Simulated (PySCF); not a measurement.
# Excitation energies in several basis sets

Compound: C5H8.
Cartesian coordinates in Å at the PBE0-D3(BJ)/def2-SVP level; atoms count from 1:
```
atom  x, y, z in Å
C1    -2.6154    0.5478    0.1924
C2    -1.5226   -0.1476   -0.1537
C3    -0.1685    0.1983    0.2413
C4     0.9239   -0.5017   -0.1079
C5     2.3229   -0.1709    0.2812
H6    -3.6138    0.2450   -0.1313
H7    -2.5431    1.4457    0.8141
H8    -1.6330   -1.0431   -0.7778
H9    -0.0510    1.0933    0.8659
H10    0.7860   -1.3938   -0.7332
H11    2.3695    0.7321    0.9073
H12    2.7884   -1.0005    0.8404
H13    2.9555   -0.0049   -0.6075
```

TDDFT with PBE0 (PySCF), vertical singlets, core orbitals frozen in the response, spherical d and f functions. Geometry: PBE0-D3(BJ)/def2-SVP, one conformer, isolated molecule.

Task: How do the low singlets change with the basis? Take 6-31G*, 6-31+G*, def2-SVP, def2-SVPD, aug-cc-pVDZ, def2-TZVP and def2-TZVPD.

Result: 

| basis | functions | diffuse | S1 (eV) | S2 (eV) | S3 (eV) | S4 (eV) | S5 (eV) | LUMO (eV) | α (au) |
| --- | --- | --- | --- | --- | --- | --- | --- | --- | --- |
| 6-31G* | 86 | no | 5.91 | 7.32 | 7.50 | 7.95 | 8.13 | -0.27 | 58.1 |
| 6-31+G* | 106 | yes | 5.64 | 6.03 | 6.22 | 6.27 | 6.60 | -0.62 | 67.2 |
| def2-SVP | 110 | no | 5.84 | 7.22 | 7.29 | 7.38 | 7.68 | -0.54 | 61.4 |
| def2-SVPD | 164 | yes | 5.70 | 6.43 | 6.57 | 6.78 | 6.90 | -0.68 | 70.3 |
| aug-cc-pVDZ | 187 | yes | 5.58 | 5.60 | 5.83 | 5.92 | 6.51 | -0.69 | 72.3 |
| def2-TZVP | 203 | no | 5.68 | 6.92 | 6.95 | 7.05 | 7.29 | -0.65 | 68.5 |
| def2-TZVPD | 257 | yes | 5.63 | 5.98 | 6.17 | 6.30 | 6.75 | -0.69 | 72.1 |

States are compared by their number. Against the largest diffuse basis here (def2-TZVPD, itself not a converged limit), sets without diffuse functions differ by up to 0.28 eV in S1 and 1.38 eV in S5; the smaller diffuse sets differ by up to 0.07 and 0.24 eV. State by state, the largest deviation of a set without diffuse functions is S1 0.28, S2 1.34, S3 1.33, S4 1.65, S5 1.38 eV. The same number needn't mean the same state in each row. Against def2-TZVPD the polarisability deviates by -19% in 6-31G*, -7% in 6-31+G*, -15% in def2-SVP, -2% in def2-SVPD, 0% in aug-cc-pVDZ, -5% in def2-TZVP. A single + in a Pople set puts diffuse functions on heavy atoms only.

Wall time of the runs with 13 atoms in the input: TDDFT PBE0/6-31+G*, 9.3 s; TDDFT PBE0/6-31G*, 12 s; TDDFT PBE0/def2-SVP, 16 s; TDDFT PBE0/aug-cc-pVDZ, 20 s; TDDFT PBE0/def2-TZVPD, 33 s; TDDFT PBE0/def2-TZVP, 38 s; TDDFT PBE0/def2-SVPD, 46 s. They ran on one thread (processor not recorded). Each time covers all that its run computed.
